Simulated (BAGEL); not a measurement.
# B3LYP/6-31G(d) (density fitting with cc-pvqz-jkfit, spherical functions) run of C3H4O2 (methylglyoxal)

Aim: the energy change on altering one bond length of C3H4O2 (methylglyoxal) at B3LYP/6-31G* (density fitting with cc-pvqz-jkfit, spherical functions), from 2 runs. 

The results are computed with BAGEL 1.2.2.

2 further runs of the same task are left out: 2 set aside as unsound or not needed.

**1. Starting point**

C3H4O2: 9 atoms, total charge 0, spin state singlet. SMILES: `CC(=O)C=O`. Geometry: relaxed at PBE0-D4/def2-TZVP. This is one conformer, not always the lowest.

Bond lengths: C1–C2 1.491 Å, C2–O3 1.205 Å, C2–C4 1.530 Å, C4–O5 1.197 Å, C1–H6 1.093 Å, C1–H7 1.088 Å, C1–H8 1.093 Å, C4–H9 1.109 Å. Some angles: C1–C2–O3 125.3°, C1–C2–C4 117.2°, O3–C2–C4 117.5°, C2–C4–O5 123.3°, C2–C1–H6 109.8°, C2–C1–H7 110.1°, C2–C1–H8 109.7°, C2–C4–H9 113.2°, O5–C4–H9 123.5°, H6–C1–H7 110.6°.

**2. The energy at B3LYP/6-31G(d) (density fitting with cc-pvqz-jkfit, spherical functions)**

calc.json reads:

```json
{ "bagel": [

{
  "title": "molecule",
  "basis": "6-31gs.json",
  "df_basis": "cc-pvqz-jkfit",
  "angstrom": "true",
  "geometry": [
    { "atom": "C", "xyz": [      -0.026940,      -0.969690,      -0.648570 ] },
    { "atom": "C", "xyz": [       0.468890,      -0.038440,       0.405630 ] },
    { "atom": "O", "xyz": [       1.407850,      -0.244660,       1.131550 ] },
    { "atom": "C", "xyz": [      -0.277070,       1.286110,       0.575670 ] },
    { "atom": "O", "xyz": [      -1.223590,       1.597530,      -0.088290 ] },
    { "atom": "H", "xyz": [      -1.078370,      -1.207630,      -0.467720 ] },
    { "atom": "H", "xyz": [       0.574650,      -1.875840,      -0.660340 ] },
    { "atom": "H", "xyz": [       0.007560,      -0.474410,      -1.622670 ] },
    { "atom": "H", "xyz": [       0.147010,       1.927040,       1.374730 ] }
  ]
},

{
  "title": "ks",
  "xc_func": "b3lyp"
},

{
  "title": "print",
  "file": "orbitals.molden",
  "orbitals": "true"
}

]}
```

The basis set 6-31G* is read from a file made from the Basis Set Exchange's data (not shown).

On the command line:

```bash
$ BAGEL_NUM_THREADS=1 BAGEL calc.json > calc.out
```

Standard output:

```text
* using 1 threads per process

  ===============================================================
  ===============================================================

  *** Geometry ***

  { "atom" : "C", "xyz" : [     -0.050909,     -1.832449,     -1.225620 ] },
  { "atom" : "C", "xyz" : [      0.886074,     -0.072641,      0.766530 ] },
  { "atom" : "O", "xyz" : [      2.660451,     -0.462340,      2.138320 ] },
  { "atom" : "C", "xyz" : [     -0.523586,      2.430396,      1.087859 ] },
  { "atom" : "O", "xyz" : [     -2.312250,      3.018894,     -0.166844 ] },
  { "atom" : "H", "xyz" : [     -2.037824,     -2.282090,     -0.883863 ] },
  { "atom" : "H", "xyz" : [      1.085931,     -3.544824,     -1.247862 ] },
  { "atom" : "H", "xyz" : [      0.014286,     -0.896505,     -3.066402 ] },
  { "atom" : "H", "xyz" : [      0.277809,      3.641578,      2.597863 ] },

  Number of auxiliary basis functions:      734

  Since a DF basis is specified, we compute 2- and 3-index integrals:
    o Being stored without compression. Storage requirement is 0.036 GB

  Number of basis functions:       78
  Number of electrons      :       38

    * METHOD: MOLECULE                             0.49

  *** Kohn-Sham DFT ***

    * Removing 17592 points whose weight is below 1.00e-10
    * Grid points: 116562

  === Nuclear Repulsion ===
   160.5940260327

       - DIIS with orbital gradients will be used.

  === KS iteration (b3lyp / 6-31gs.json) ===
      0       -229.54908338          0.13602055           0.34
      1       -176.57338484          0.15911344           0.34
      2       -230.46997589          0.14795513           0.34
      3       -253.26493328          0.10711851           0.34
      4       -264.15426190          0.06115831           0.33
      5       -266.65948038          0.03180488           0.34
      6       -264.81156385          0.05593625           0.33
      7       -267.07494805          0.01280122           0.34
      8       -267.11115270          0.00929501           0.33
      9       -267.14035471          0.00237195           0.34
     10       -267.14227847          0.00067082           0.33
     11       -267.14242424          0.00012257           0.33
     12       -267.14242995          0.00004609           0.33
     13       -267.14243081          0.00000667           0.34
     14       -267.14243083          0.00000207           0.34
     15       -267.14243083          0.00000048           0.34
     16       -267.14243083          0.00000058           0.34
     17       -267.14243083          0.00000021           0.34
     18       -267.14243083          0.00000006           0.34
     19       -267.14243083          0.00000001           0.34
     20       -267.14243083          0.00000000           0.34
    * SCF iteration converged.

    * Permanent dipole moment:
           (    0.107499,     0.251467,     0.263596) a.u.

    * METHOD: KS                                   7.60

    * METHOD: PRINT                                0.01

  ===============================================================
```

Run time: 8.4 s. Hardware: 1 thread of Arm Neoverse V2, shared host; peak memory 0.44 GiB.

**3. The distorted shape, same level**

input.json reads:

```json
{ "bagel" : [

{
  "title" : "molecule",
  "basis" : "6-31gs.json",
  "df_basis" : "cc-pvqz-jkfit",
  "angstrom" : "true",
  "geometry" : [
    { "atom" : "C", "xyz" : [      -0.327738,      -0.516611,      -0.642685 ] },
    { "atom" : "C", "xyz" : [       0.168092,       0.414639,       0.411515 ] },
    { "atom" : "O", "xyz" : [       1.107052,       0.208419,       1.137435 ] },
    { "atom" : "C", "xyz" : [      -0.577868,       1.739189,       0.581555 ] },
    { "atom" : "O", "xyz" : [      -1.524388,       2.050609,      -0.082405 ] },
    { "atom" : "H", "xyz" : [      -1.379168,      -0.754551,      -0.461835 ] },
    { "atom" : "H", "xyz" : [       0.574650,      -1.875840,      -0.660340 ] },
    { "atom" : "H", "xyz" : [      -0.293238,      -0.021331,      -1.616785 ] },
    { "atom" : "H", "xyz" : [      -0.153788,       2.380119,       1.380615 ] }
  ]
},

{ "title" : "ks", "xc_func" : "b3lyp" },

{ "title" : "print", "file" : "orbitals.molden", "orbitals" : "true" }

]}
```

The basis set 6-31G* is read from a file made from the Basis Set Exchange's data (not shown).

On the command line:

```bash
$ BAGEL_NUM_THREADS=1 BAGEL input.json > input.out
```

Standard output:

```text
* using 1 threads per process

  ===============================================================
  ===============================================================

  *** Geometry ***

  { "atom" : "C", "xyz" : [     -0.619335,     -0.976253,     -1.214499 ] },
  { "atom" : "C", "xyz" : [      0.317648,      0.783554,      0.777651 ] },
  { "atom" : "O", "xyz" : [      2.092025,      0.393855,      2.149441 ] },
  { "atom" : "C", "xyz" : [     -1.092012,      3.286591,      1.098980 ] },
  { "atom" : "O", "xyz" : [     -2.880676,      3.875089,     -0.155723 ] },
  { "atom" : "H", "xyz" : [     -2.606250,     -1.425895,     -0.872742 ] },
  { "atom" : "H", "xyz" : [      1.085931,     -3.544824,     -1.247862 ] },
  { "atom" : "H", "xyz" : [     -0.554140,     -0.040310,     -3.055281 ] },
  { "atom" : "H", "xyz" : [     -0.290617,      4.497773,      2.608984 ] },

  Number of auxiliary basis functions:      734

  Since a DF basis is specified, we compute 2- and 3-index integrals:
    o Being stored without compression. Storage requirement is 0.036 GB

  Number of basis functions:       78
  Number of electrons      :       38

    * METHOD: MOLECULE                             0.48

  *** Kohn-Sham DFT ***

    * Removing 16997 points whose weight is below 1.00e-10
    * Grid points: 117157

  === Nuclear Repulsion ===
   158.8523343143

       - DIIS with orbital gradients will be used.

  === KS iteration (b3lyp / 6-31gs.json) ===
      0       -230.00921634          0.13474784           0.34
      1       -178.33417139          0.15956725           0.34
      2       -231.20117955          0.14702628           0.33
      3       -254.07223421          0.10432212           0.32
      4       -264.47979412          0.05592535           0.33
      5       -266.62209237          0.03088397           0.33
      6       -266.74316969          0.02748042           0.34
      7       -267.03180597          0.00907161           0.33
      8       -267.05591059          0.00506709           0.33
      9       -267.06213968          0.00320562           0.33
     10       -267.06564835          0.00065799           0.33
     11       -267.06582856          0.00018434           0.34
     12       -267.06584430          0.00005927           0.34
     13       -267.06584562          0.00001907           0.34
     14       -267.06584572          0.00001432           0.34
     15       -267.06584580          0.00000128           0.33
     16       -267.06584580          0.00000126           0.34
     17       -267.06584580          0.00000013           0.35
     18       -267.06584580          0.00000006           0.34
     19       -267.06584580          0.00000002           0.34
     20       -267.06584580          0.00000001           0.34
    * SCF iteration converged.

    * Permanent dipole moment:
           (    0.170857,     0.101069,     0.227429) a.u.

    * METHOD: KS                                   7.60

    * METHOD: PRINT                                0.01

  ===============================================================
```

It took 8.4 s on 1 thread of Arm Neoverse V2, shared host; peak memory 0.44 GiB.

**4. Results**

At B3LYP/6-31G* (density fitting with cc-pvqz-jkfit, spherical functions):

| quantity | value |
| --- | --- |
| first shape: total energy | -267.14243 Eh |
| first shape: dipole moment | 0.97 D |
| first shape: HOMO energy | -6.92 eV |
| first shape: LUMO energy | -2.60 eV |
| first shape: HOMO–LUMO gap | 4.32 eV |
| distorted shape: total energy | -267.06585 Eh |
| distorted shape: dipole moment | 0.77 D |
| distorted shape: HOMO energy | -7.03 eV |
| distorted shape: LUMO energy | -2.71 eV |
| distorted shape: HOMO–LUMO gap | 4.32 eV |
| energy change with the C1–H7 bond stretched from 1.088 to 1.632 Å | 2.084 eV |

What this shows: With the C1–H7 bond stretched from 1.088 to 1.632 Å the energy rises by 2.08 eV (201 kJ/mol). The first shape isn't relaxed at this level, so the change isn't measured from a minimum.
